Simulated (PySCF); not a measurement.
# Continuum solvent and chemical shifts

Molfile (atoms numbered from 1):
```
C5H12P
     RDKit          3D

 18 17  0  0  0  0  0  0  0  0999 V2000
    2.0819   -0.0097   -0.3249 C   0  0  0  0  0  0  0  0  0  0  0  0
    0.7624   -0.7389   -0.1332 C   0  0  0  0  0  0  0  0  0  0  0  0
   -0.4368    0.1483    0.2674 C   0  0  0  0  0  0  0  0  0  0  0  0
   -1.6591   -0.7630    0.3922 C   0  0  0  0  0  0  0  0  0  0  0  0
   -0.7160    1.1731   -0.8340 C   0  0  0  0  0  0  0  0  0  0  0  0
   -0.1465    1.1311    1.8874 P   0  0  0  0  0  0  0  0  0  0  0  0
    2.9300   -0.7107   -0.4177 H   0  0  0  0  0  0  0  0  0  0  0  0
    2.2214    0.6468    0.5546 H   0  0  0  0  0  0  0  0  0  0  0  0
    2.0759    0.6241   -1.2281 H   0  0  0  0  0  0  0  0  0  0  0  0
    0.8871   -1.4946    0.6630 H   0  0  0  0  0  0  0  0  0  0  0  0
    0.5098   -1.3063   -1.0583 H   0  0  0  0  0  0  0  0  0  0  0  0
   -1.5000   -1.5161    1.1815 H   0  0  0  0  0  0  0  0  0  0  0  0
   -1.8788   -1.3063   -0.5556 H   0  0  0  0  0  0  0  0  0  0  0  0
   -2.5432   -0.1735    0.6807 H   0  0  0  0  0  0  0  0  0  0  0  0
    0.1214    1.8806   -0.9445 H   0  0  0  0  0  0  0  0  0  0  0  0
   -0.8875    0.6838   -1.8148 H   0  0  0  0  0  0  0  0  0  0  0  0
   -1.6101    1.7663   -0.5817 H   0  0  0  0  0  0  0  0  0  0  0  0
    0.0067   -0.0650    2.6922 H   0  0  0  0  0  0  0  0  0  0  0  0
  1  2  1  0
  2  3  1  0
  3  4  1  0
  3  5  1  0
  3  6  1  0
  1  7  1  0
  1  8  1  0
  1  9  1  0
  2 10  1  0
  2 11  1  0
  4 12  1  0
  4 13  1  0
  4 14  1  0
  5 15  1  0
  5 16  1  0
  5 17  1  0
  6 18  1  0
M  CHG  1   6  -1
M  END
```

GIAO PBE0/pcSseg-1 in PySCF 2.14 on one PBE0-D3(BJ)/def2-SVP conformer, non-relativistic, equivalent nuclei averaged. Solvents enter as an IEF-PCM continuum (benzene with ε = 2.3, chloroform with ε = 4.7) around the gas-phase geometry. Shifts are referred to TMS computed in the same medium.

Gas phase, δ in ppm: C2 45.5, C4/C5 39.1, C3 35.2, C1 15.4, H7/H8/H9 1.59, H12/H13/H14/H15/H16/H17 1.05, H10/H11 0.94, H18 0.28. Dipole moment 5.38 D.

(1) How does each δ change in the continuum?

(2) Which of the listed nuclei move most (in ppm), and what does the model miss?

Results:

(1) 
```csv
atoms,environment,"Δδ, benzene","Δδ, chloroform"
C2,sp3 CH2,0.0,-0.1
C4/C5,methyl carbon,-0.4,-0.5
C3,fully substituted sp3 carbon bonded to P,-0.1,+0.2
C1,methyl carbon,-0.1,0.0
H7/H8/H9,hydrogen on a methyl carbon,-0.02,-0.04
H12/H13/H14/H15/H16/H17,hydrogen on a methyl carbon,0.00,+0.01
H10/H11,hydrogen on an sp3 CH2,0.00,+0.03
H18,hydrogen on a phosphorus bonded to C,-0.10,-0.13
```

Changes are relative to the gas phase. The dipole moment becomes 6.55 D in benzene, 7.31 D in chloroform.

(2) C4/C5 (methyl carbon, -0.5 ppm) in chloroform. A continuum only polarises the solute; specific hydrogen bonds, the anisotropy of aromatic solvents and changes of geometry or conformer are outside it, as are counter-ions.

Cost: 3 timed runs behind this (PBE0/pcSseg-1 NMR shielding; inputs of 18 atoms) took 34 to 40 s of wall time each, on one thread of Arm Neoverse N1. The hosts were shared with other jobs, which can slow a run.
